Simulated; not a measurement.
This script for a scan of the bond length of OSi with the program's Python interface holds a mistake.

`run_scan.py`:
```python
"""Potential curve of OSi along one bond."""

import dft as az
from ase.data import atomic_masses, atomic_numbers
import numpy as np

geometry_ang = [
    ("O", [-0.65187, 0.23551, -0.32965]),
]
molecule = az.Crystal.molecule()
for symbol, xyz in geometry_ang:
    molecule = molecule.atom(symbol, xyz)

symbols = [site.symbol for site in molecule.cartesian_sites]
start = np.array([site.position_ang for site in molecule.cartesian_sites])
axis = (start[1] - start[0]) / np.linalg.norm(start[1] - start[0])
moving = [1]
lengths, energies = [1.351, 1.412, 1.474, 1.535, 1.596, 1.658, 1.719, 1.811], []
for length in lengths:
    xyz = start.copy()
    xyz[moving] += (length - np.linalg.norm(start[1] - start[0])) * axis
    point = az.Crystal.molecule()
    for symbol, place in zip(symbols, xyz):
        point = point.atom(symbol, place.tolist())
    setup = (
        point.calculation()
        .basis(gaussian="6-31G*")
        .functional("PBE0")
    )
    r = setup.run().report
    energies.append(r["free_energy_ev"])
    print(f"r = {length:6.3f} A  E = {energies[-1]:.5f} eV  <S^2> = {abs(r['mean_field']['state']['spin_squared']):.3f}")

# quartic fit about the minimum
fit = np.polynomial.Polynomial.fit(lengths, np.array(energies) - min(energies), 4).convert()
roots = [r.real for r in fit.deriv().roots() if abs(r.imag) < 1e-9 and fit.deriv(2)(r.real) > 0]
r_e = min(roots, key=lambda r: abs(r - lengths[int(np.argmin(energies))]))
print(f"minimum of the fit at {r_e:.4f} A, force constant {fit.deriv(2)(r_e):.2f} eV/A^2")
m1, m2 = (atomic_masses[atomic_numbers[s]] for s in symbols)
mu = m1 * m2 / (m1 + m2)
print(f"harmonic wavenumber {521.4709 * np.sqrt(fit.deriv(2)(r_e) / mu):.0f} 1/cm, rotational constant {16.857629 / (mu * r_e ** 2):.4f} 1/cm")
```

Running `python run_scan.py` prints:
```text
Traceback (most recent call last):
  File "run_scan.py", line 16, in <module>
    axis = (start[1] - start[0]) / np.linalg.norm(start[1] - start[0])
            ~~~~~^^^
IndexError: index 1 is out of bounds for axis 0 with size 1
```

What is wrong, and how is it mended?

The fault: an atom is missing. The correction:

```diff
--- before
+++ after
@@ -8,2 +8,3 @@
     ("O", [-0.65187, 0.23551, -0.32965]),
+    ("Si", [0.65187, -0.23551, 0.32965]),
 ]
```

After the fix:

Running `python run_scan.py` prints:
```text
r =  1.351 A  E = -9917.23874 eV  <S^2> = 0.000
r =  1.412 A  E = -9917.99220 eV  <S^2> = 0.000
r =  1.474 A  E = -9918.34801 eV  <S^2> = 0.000
r =  1.535 A  E = -9918.40689 eV  <S^2> = 0.000
r =  1.596 A  E = -9918.25967 eV  <S^2> = 0.000
r =  1.658 A  E = -9917.96175 eV  <S^2> = 0.000
r =  1.719 A  E = -9917.56890 eV  <S^2> = 0.000
r =  1.811 A  E = -9916.86189 eV  <S^2> = 0.000
minimum of the fit at 1.5188 A, force constant 61.08 eV/A^2
harmonic wavenumber 1277 1/cm, rotational constant 0.7170 1/cm
```

What to keep in mind:
- Total energies depend on the basis set; only differences at equal settings carry meaning.
- The basis set is modest, and single-reference methods fail as a bond breaks.
- The orbitals are restricted, so S² is zero by construction.
- Toward dissociation an unrestricted state can lie under the restricted one, by tenths of an eV for polar bonds under a functional and by 1 to 2 eV or more for others.
- Wall time of the script: 4.3 s on 1 thread of Arm Neoverse V1, on a shared host, peak memory 0.15 GiB.
